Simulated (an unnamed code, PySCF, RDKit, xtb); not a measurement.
# Which structure has the formula CH2AlO+?, part 2 of 2

Task: start from the formula CH2AlO+ (charge +1), draw up candidate structures, narrow them down in stages, and characterise the one that lies lowest at 298.15 K.

xtb, the unnamed code and PySCF; isolated molecules.

### Step 13. Frequencies after a tight-binding relaxation (GFN2-xTB)

File start.xyz:

```xyz
5
c742a
C     -1.316382     0.258778    -0.007671
Al    -0.235109    -0.249109     2.998656
O     -0.906685     0.068216     1.132805
H     -2.332733    -0.072038    -0.301553
H     -0.674939     0.763939    -0.757429
```

On the command line:

```bash
$ xtb start.xyz --gfn 2 --ohess tight --chrg 1
```

Standard output (excerpt; [...] marks lines left out):

```text
* xtb version 6.7.1
[...]
          :  # basis functions                  20          :
[...]
          :  # electrons                        14          :
[...]
          :  Hamiltonian                  GFN2-xTB          :
[...]
          :  net charge                          1          :
          :  unpaired electrons                  0          :
[...]
   *** convergence criteria satisfied after 21 iterations ***
[...]
   *** GEOMETRY OPTIMIZATION CONVERGED AFTER 16 ITERATIONS ***
[...]
   *** convergence criteria satisfied after 4 iterations ***
[...]
         ::                     SUMMARY                     ::
         :::::::::::::::::::::::::::::::::::::::::::::::::::::
         :: total energy              -7.794936103870 Eh    ::
         :: gradient norm              0.000218713577 Eh/a0 ::
         :: HOMO-LUMO gap              0.538731552655 eV    ::
         ::.................................................::
         :: SCC energy                -7.862401907223 Eh    ::
         :: -> isotropic ES            0.125303222875 Eh    ::
         :: -> anisotropic ES         -0.005952868818 Eh    ::
         :: -> anisotropic XC          0.003858874319 Eh    ::
         :: -> dispersion             -0.001718813281 Eh    ::
         :: repulsion energy           0.067465803353 Eh    ::
         :: add. restraining           0.000000000000 Eh    ::
         :: total charge               1.000000000000 e     ::
         :::::::::::::::::::::::::::::::::::::::::::::::::::::
[...]
         7        1.9999           -0.5852972             -15.9267 (HOMO)
         8        0.0001           -0.5654991             -15.3880 (LUMO)
[...]
     #   Z          covCN         q      C6AA      α(0)
     1   6 C        2.736     0.152    24.690     8.135
     2  13 Al       0.766     0.624   342.248    48.237
     3   8 O        1.589    -0.128    16.284     5.446
     4   1 H        0.924     0.176     1.229     1.734
     5   1 H        0.924     0.176     1.230     1.734
[...]
          | TOTAL ENERGY               -7.794936103854 Eh   |
          | TOTAL ENTHALPY             -7.762876347358 Eh   |
          | TOTAL FREE ENERGY          -7.792897115643 Eh   |
          | GRADIENT NORM               0.000218372582 Eh/α |
[...]
```

### Step 14. Electronic excitations (TD-B3LYP/def2-SVPD)

An in-house driver calls PySCF's response routines at TD-B3LYP/def2-SVPD; it has no typed input.

Standard output:

```text
coarse grid: 5040 points
cycle   1  E = -356.4185473644  dE =  4.361e-01  |g| = 6.185e-01  |ddm| = 2.601e+00
cycle   2  E = -356.1131370164  dE =  3.054e-01  |g| = 1.392e+00  |ddm| = 1.475e+00
cycle   3  E = -356.4943092771  dE = -3.812e-01  |g| = 5.560e-02  |ddm| = 8.470e-01
cycle   4  E = -356.4951533283  dE = -8.441e-04  |g| = 1.527e-02  |ddm| = 1.834e-01
cycle   5  E = -356.4952094957  dE = -5.617e-05  |g| = 4.632e-03  |ddm| = 3.450e-02
cycle   6  E = -356.4952150927  dE = -5.597e-06  |g| = 5.416e-04  |ddm| = 6.789e-03
final grid: 45056 points
cycle   7  E = -356.5542972559  dE = -8.771e-06  |g| = 2.850e-03  |ddm| = 2.703e-02
cycle   8  E = -356.5542926562  dE =  4.600e-06  |g| = 5.671e-03  |ddm| = 5.666e-03
cycle   9  E = -356.5542987807  dE = -6.125e-06  |g| = 3.877e-04  |ddm| = 3.530e-03
cycle  10  E = -356.5542988155  dE = -3.475e-08  |g| = 7.991e-05  |ddm| = 4.691e-04
cycle  11  E = -356.5542988171  dE = -1.603e-09  |g| = 1.385e-05  |ddm| = 1.091e-04
cycle  12  E = -356.5542988171  dE = -5.667e-11  |g| = 1.174e-06  |ddm| = 2.411e-05
converged SCF energy = -356.5542988171

Static polarisability (au): isotropic 44.530, principal 38.201 40.879 54.508

Singlet excitations
state   eV       nm        f      main configurations
  1   3.3305    372.3   0.00885   H->L 0.99
  2   4.2963    288.6   0.00000   H-1->L 0.99
  3   6.1875    200.4   0.38953   H->L+1 0.98
  4   6.2947    197.0   0.39999   H->L+2 0.98
  5   7.0398    176.1   0.00000   H-1->L+2 0.98
  6   7.1554    173.3   0.00462   H-1->L+1 0.90, H->L+3 0.09
  7   7.6466    162.1   0.76013   H->L+3 0.85, H-1->L+1 0.09
  8   8.2378    150.5   0.22368   H->L+4 0.95

Triplet excitations (Tamm-Dancoff, eV): 2.8247 3.6463 3.7395
```

The roots found:

```csv
excited state,energy (eV),strength
1,3.330,0.0089
2,4.296,0.0000
3,6.188,0.3895
4,6.295,0.4000
5,7.040,0.0000
6,7.155,0.0046
7,7.647,0.7601
8,8.238,0.2237
```

### Step 15. NMR shieldings (GIAO PBE0/pcSseg-1)

An in-house driver calls PySCF's response routines at GIAO PBE0/pcSseg-1; it has no typed input.

Standard output:

```text
coarse grid: 5040 points
cycle   1  E = -356.3231050984  dE =  4.477e-01  |g| = 5.990e-01  |ddm| = 1.744e+00
cycle   2  E = -356.1112697691  dE =  2.118e-01  |g| = 1.223e+00  |ddm| = 9.279e-01
cycle   3  E = -356.3922803211  dE = -2.810e-01  |g| = 5.659e-02  |ddm| = 5.976e-01
cycle   4  E = -356.3929375210  dE = -6.572e-04  |g| = 1.589e-02  |ddm| = 6.553e-02
cycle   5  E = -356.3929740050  dE = -3.648e-05  |g| = 3.980e-03  |ddm| = 1.259e-02
cycle   6  E = -356.3929776500  dE = -3.645e-06  |g| = 1.018e-03  |ddm| = 3.622e-03
final grid: 45056 points
cycle   7  E = -356.4206833925  dE =  3.891e-06  |g| = 1.005e-02  |ddm| = 9.932e-03
cycle   8  E = -356.4206331499  dE =  5.024e-05  |g| = 1.945e-02  |ddm| = 1.275e-02
cycle   9  E = -356.4207009141  dE = -6.776e-05  |g| = 3.570e-04  |ddm| = 8.987e-03
cycle  10  E = -356.4207009401  dE = -2.602e-08  |g| = 6.412e-05  |ddm| = 3.287e-04
cycle  11  E = -356.4207009410  dE = -8.931e-10  |g| = 2.222e-05  |ddm| = 5.847e-05
converged SCF energy = -356.4207009410

GIAO shielding tensors (ppm)
atom      isotropic    diamagn.    paramagn.     s11        s22        s33       span
  0 C      -50.513     250.679    -301.191   -180.161    -81.381    110.003    290.164
  1 Al     691.946     786.328     -94.382    648.932    663.609    763.295    114.363
  2 O     -275.516     400.702    -676.217   -738.957   -356.946    269.356   1008.314
  3 H       21.449      25.291      -3.842     20.148     20.917     23.283      3.136
  4 H       21.449      27.692      -6.243     20.146     20.917     23.283      3.136
```

Isotropic shieldings, averaged over atoms that the bond graph makes equivalent (absolute, not shifts):

```
 atoms  shielding (ppm)
    C1            -50.5
   Al2            691.9
    O3           -275.5
H4, H5            21.45
```

### Step 16. One electron fewer at the same geometry (PBE0/def2-TZVPD)

File input.yaml:

```yaml
basis:
  gaussian:
    orbitals: def2-TZVPD
crystal:
  periodic: [false, false, false]
  atoms:
    - {symbol: C, position_ang: [-1.316382, 0.258778, -0.007671]}
    - {symbol: Al, position_ang: [-0.235109, -0.249109, 2.998656]}
    - {symbol: O, position_ang: [-0.906685, 0.068216, 1.132805]}
    - {symbol: H, position_ang: [-2.332733, -0.072038, -0.301553]}
    - {symbol: H, position_ang: [-0.674939, 0.763939, -0.757429]}
total_charge: 2
magnetization:
  spin_polarized: true
  initial_magnetization: 1
hamiltonian:
  xc: pbe0
```

On the command line:

```bash
$ dft run input.yaml --threads 1 --pin off --max-ram 2610MiB --events-out events.jsonl --progress --plain --runs-dir runs
```

Standard output:

```text
Warning: RAYON_NUM_THREADS=1 ignored (pool sized by the plan → 1); use --threads N
[... 2 set-up lines as earlier in the session ...]
  parameter a = 0.25
  parameter kappa = 0.804
  parameter beta = 0.06672455060314922
  exchange = (1 - a)*pbe_x(kappa = kappa, mu = beta*pi^2/3) + a*exact_x
  correlation = pbe_c(beta = beta)
754 factors; their error is unknown
mean field evaluation 1: about -9641.5798 eV, gradient 9.5e1 eV
mean field evaluation 2: about -9294.2678 eV, gradient 1.9e2 eV
mean field evaluation 4: about -9664.2698 eV, gradient 5.1e1 eV
mean field evaluation 8: about -9683.7511 eV, gradient 1.7e1 eV
mean field evaluation 16: about -9685.3470 eV, gradient 2.8e-3 eV
mean field -9685.34697400 eV, -355.9299363304 hartree, gradient 1.6e-5 eV, S^2 0.751382; 2 other end points of the search recorded, 0 dependent functions left out
reference -9685.34700762 eV, -355.9299375659 hartree; 14, 13 occupied and 124, 125 virtual orbitals, 754 factors
Total energy: -9685.34700762 eV, -355.9299375659 hartree
```

Run time: 7.8 s. Hardware: 1 thread of Intel Xeon Platinum 8259CL at 2.50GHz (Skylake/Cascade Lake), shared host.

Difference from the parent: 15.32 eV.

### Step 17. One electron more at the same geometry (PBE0/def2-TZVPD)

File input.yaml:

```yaml
crystal:
  periodic: [false, false, false]
  atoms:
    - symbol: C
      position_ang: [-1.316382, 0.258778, -0.007671]
    - symbol: Al
      position_ang: [-0.235109, -0.249109, 2.998656]
    - symbol: O
      position_ang: [-0.906685, 0.068216, 1.132805]
    - symbol: H
      position_ang: [-2.332733, -0.072038, -0.301553]
    - symbol: H
      position_ang: [-0.674939, 0.763939, -0.757429]
basis:
  gaussian:
    orbitals: def2-TZVPD
magnetization:
  spin_polarized: true
  initial_magnetization: 1
hamiltonian:
  xc: pbe0
scf:
  lower_state_search: "off"
```

On the command line:

```bash
$ dft run input.yaml --threads 1 --pin off --max-ram 2610MiB --events-out events.jsonl --progress --plain --runs-dir runs
```

Standard output (excerpt; [...] marks lines left out):

```text
Warning: RAYON_NUM_THREADS=1 ignored (pool sized by the plan → 1); use --threads N
[... 2 set-up lines as earlier in the session ...]
[...]
754 factors; their error is unknown
[...]
mean field -9706.70215781 eV, -356.7147248605 hartree, gradient 5.9e-6 eV, S^2 0.759203; 0 other end points of the search recorded, 0 dependent functions left out
reference -9706.70218778 eV, -356.7147259620 hartree; 15, 14 occupied and 123, 124 virtual orbitals, 754 factors
Total energy: -9706.70218778 eV, -356.7147259620 hartree
Checks for a lower state left out: stability, starts, cluster_reference, orbital_swaps, neighbouring_geometries, increment
```

Run time: 3.3 s. Hardware: 1 thread of Intel Xeon Platinum 8259CL at 2.50GHz (Skylake/Cascade Lake), shared host.

Parent less the species with the added electron: 6.04 eV.

### Step 18. The triplet at the same geometry (PBE0/def2-TZVPD)

input.yaml: that of step 17 with these lines changed.

```diff
@@ -16,8 +16,7 @@
     orbitals: def2-TZVPD
+total_charge: 1
+hamiltonian:
+  xc: pbe0
 magnetization:
   spin_polarized: true
-  initial_magnetization: 1
-hamiltonian:
-  xc: pbe0
-scf:
-  lower_state_search: "off"
+  initial_magnetization: 2
```

On the command line:

```bash
$ dft run input.yaml --threads 1 --pin off --max-ram 2610MiB --events-out events.jsonl --progress --plain --runs-dir runs
```

Standard output (excerpt; [...] marks lines left out):

```text
Warning: RAYON_NUM_THREADS=1 ignored (pool sized by the plan → 1); use --threads N
[... 7 set-up lines as earlier in the session ...]
754 factors; their error is unknown
mean field evaluation 1: about -9675.0398 eV, gradient 7.1e1 eV
mean field evaluation 2: about -9434.8422 eV, gradient 1.7e2 eV
mean field evaluation 4: about -9684.8708 eV, gradient 3.8e1 eV
mean field evaluation 8: about -9697.5985 eV, gradient 2.5e0 eV
mean field evaluation 16: about -9697.6534 eV, gradient 5.6e-4 eV
mean field -9697.65340553 eV, -356.3821893476 hartree, gradient 1.3e-5 eV, S^2 2.007638; 2 other end points of the search recorded, 0 dependent functions left out
reference -9697.65343539 eV, -356.3821904449 hartree; 15, 13 occupied and 123, 125 virtual orbitals, 754 factors
Total energy: -9697.65343539 eV, -356.3821904449 hartree
```

Run time: 6.3 s. Hardware: 1 thread of Intel Xeon Platinum 8259CL at 2.50GHz (Skylake/Cascade Lake), shared host.

It lies 3.01 eV above the singlet.

### Step 19. Stability of the closed-shell solution (PBE0/def2-SVP)

File geometry.xyz:

```xyz
5
CH2AlO
C     -1.316382     0.258778    -0.007671
Al    -0.235109    -0.249109     2.998656
O     -0.906685     0.068216     1.132805
H     -2.332733    -0.072038    -0.301553
H     -0.674939     0.763939    -0.757429
```

File calc.py:

```python
from pyscf import gto, dft

molecule = gto.M(
    atom='geometry.xyz',
    charge=1,
    max_memory=1860,
    basis='def2-svp',
    verbose=3,
)

mf = dft.RKS(molecule, xc='pbe0')
mf = mf.density_fit(auxbasis='def2-universal-jkfit')
mf.grids.level = 3
mf.max_cycle = 100
mf.kernel()
if not mf.converged:
    mf = mf.newton().run(mf.mo_coeff, mf.mo_occ)

e_final = mf.e_tot
print(f'total energy: {e_final:.8f} hartree')
mo_i, mo_e, stable_i, stable_e = mf.stability(internal=True, external=True, return_status=True)
print('stable: internal', stable_i, 'external', stable_e)
```

On the command line:

```bash
$ OMP_NUM_THREADS=1 python calc.py
```

Standard output:

```text
converged SCF energy = -356.278009362992
total energy: -356.27800936 hartree
<class 'pyscf.df.df_jk.DFRKS'> wavefunction is stable in the internal stability analysis
<class 'pyscf.df.df_jk.DFRKS'> wavefunction is stable in the real -> complex stability analysis
<class 'pyscf.df.df_jk.DFRKS'> wavefunction is stable in the RHF/RKS -> UHF/UKS stability analysis
stable: internal True external True
```

### Step 20. Summary of results

The summary covers parts 1 to 2.

| quantity | value |
| --- | --- |
| lowest structure found | [CH2+][O][Al], singlet, C2v |
| next finalist | O=[C+][AlH2], singlet, 14.0 kcal/mol higher in G |
| share at equilibrium, among the finalists | 100.0 % |
| funnel | 17 starts, 12 minima at GFN2-xTB, 7 screening runs, 3 relaxed, 3 ranked |
| harmonic wavenumbers, lowest and highest (r2SCAN-D4/def2-SVP) | 54 and 3148 cm⁻¹ |
| rotational constants, same geometry | 9.151, 0.1521, 0.1497 cm⁻¹ |
| HOMO energy (PBE0/def2-TZVPD) | -12.85 eV |
| LUMO energy (PBE0/def2-TZVPD) | -8.14 eV |
| HOMO–LUMO gap (PBE0/def2-TZVPD) | 4.72 eV |
| lowest excitation (TD-B3LYP/def2-SVPD) | 3.33 eV (f = 0.009) |
| strongest of the states computed, same level | 7.65 eV (f = 0.760) |
| lowest triplet excitation, same level, Tamm-Dancoff | 2.82 eV |
| vertical ionisation energy | 15.32 eV |
| vertical recombination energy (electron added) | 6.04 eV |
| vertical triplet less singlet | +3.01 eV |

**Reading.** The lowest structure found is `[CH2+][O][Al]`. Among the finalists first place is clear (14.0 kcal/mol); structures outside the list aren't covered. GFN2-xTB, HF/STO-3G, r2SCAN-D4/def2-SVP, r2SCAN-D4/def2-SVP, relaxed, HF/def2-TZVPP and MP2/def2-TZVPP already put its bonding pattern lowest among the structures in one piece. Lowest found is not proven lowest: the search is finite, and each finalist counts with one conformer.
